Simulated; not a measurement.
Results of PBE (plane waves, PAW) for Al2Se3 (Cc, No. 9).

Run with plane-wave cutoff 500 eV, scalar-relativistic PAW data made under PBE.

Computed at the level's own relaxed cell.

Give the computed equilibrium volume per atom.


* **equilibrium volume per atom**: 26.05 Å³/atom

Note: the volume lies 6 % above that of the published cell.

The computed numbers hold no vibrational or temperature effects.

It cost around 9 core-minutes (rough) of CPU time.
